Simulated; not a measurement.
# Counterpoise correction, worked out

The pair of CH5N (SMILES CN, atoms 1–7) and CH2O (SMILES C=O, atoms 8–11), both closed shells, in one local arrangement (a lower one may exist), relaxed at PBE0-D4/def2-TZVP:

```
atom    x (Å)    y (Å)    z (Å)
  C1   0.7591   0.0540  -1.5557
  N2  -0.4674   0.3248  -0.8254
  H3   0.6995  -0.7727  -2.2778
  H4   1.5565  -0.1846  -0.8480
  H5   1.0694   0.9500  -2.0986
  H6  -0.7513  -0.4917  -0.2951
  H7  -1.2209   0.5445  -1.4638
  C8  -0.4082  -0.0941   2.3455
  O9  -0.6918  -1.1712   1.8992
 H10  -0.2731   0.0587   3.4347
 H11  -0.2718   0.7821   1.6851
```

Program: an electronic-structure code. Basis: def2-TZVPPD. Cores are frozen in the correlated methods.

CCSD(T) total energies in eV:

| system | geometry | basis functions | energy |
| --- | --- | --- | --- |
| pair | pair | all | -5715.72839 |
| CH5N | as in the pair | all (partner as ghosts) | -2604.21219 |
| CH2O | as in the pair | all (partner as ghosts) | -3111.36254 |
| CH5N | as in the pair | its own | -2604.20270 |
| CH2O | as in the pair | its own | -3111.35161 |
| CH5N | free (PBE0-D4 minimum) | its own | -2604.20333 |
| CH2O | free (PBE0-D4 minimum) | its own | -3111.34812 |

(1) Work out the interaction energy with and without the counterpoise correction, the superposition error, and the binding energy from the relaxed fragments.

No T1 diagnostic of these runs exceeds 0.017.

## Answers

(1) Without correction: -5715.72839 − (-2604.20270) − (-3111.35161) = -0.17408 eV.
With correction (each fragment in the whole basis): -5715.72839 − (-2604.21219) − (-3111.36254) = -0.15366 eV = -3.54 kcal/mol.
The superposition error is the difference, 0.02042 eV, 12 % of the uncorrected value: each fragment borrows its partner's functions.
Deformation from the free shapes: 0.00063 eV for CH5N and -0.00349 eV for CH2O (a small negative value is possible, since the free shapes are minima of another method).
Binding energy from relaxed fragments: -0.15366 + 0.00063 + (-0.00349) = -0.15652 eV = -3.61 kcal/mol (electronic, without zero-point energy; negative means bound). For comparison, the corrected interaction energy by CCSD(T) at an estimated basis limit (MP2 extrapolated from triple and quadruple zeta, plus CCSD(T) − MP2 in triple zeta) is -0.170 eV; triple zeta with the correction binds less.

For scale, one of the runs: CCSD(T)/def2-TZVPPD, 270 basis functions, launched by `dft run in.yaml --threads 4 --pin off --events-out ev --progress --plain --max-ram 9574MiB`. The run took 2.7 min on 4 CPU threads of an Arm Neoverse V1 (shared host), with 7.3 GiB of host memory at its peak.
